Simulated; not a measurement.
Results of r²SCAN (plane waves, PAW) for Al2CdS4 (I-4, No. 82).

Settings: plane-wave cutoff 560 eV, 10×10×10 k mesh, Fermi–Dirac smearing 0.01 eV, scalar-relativistic PAW data made under PBE.

Cell (relaxed at this level):

```xyz
7
Lattice="-2.7985 2.7985 5.0823 2.7985 -2.7985 5.0823 2.7985 2.7985 -5.0823" Properties=species:S:1:pos:R:3 pbc="T T T"
Al     0.0000     0.0000     5.0823
Al     2.7985     0.0000     2.5411
Cd     0.0000     0.0000     0.0000
S      1.2325    -1.3215     6.4434
S      1.5660     4.1200     1.3612
S      1.4770     1.5660    -1.3612
S      1.3215     1.2325     3.7211
```

### Question
What does this level give for the bulk modulus, band gap, smallest direct gap on the k points sampled and pressure derivative B′ of the bulk modulus?

### Answer

- bulk modulus = 43.9 GPa
- band gap = 3.36 eV
- smallest direct gap on the k points sampled = 3.45 eV
- pressure derivative B′ of the bulk modulus = 3.6

Note: the bulk modulus comes from volumes at which shape and atoms were relaxed.

Spin–orbit coupling is not included.

Computed values are for the static lattice.

The program is a code for electronic structure.
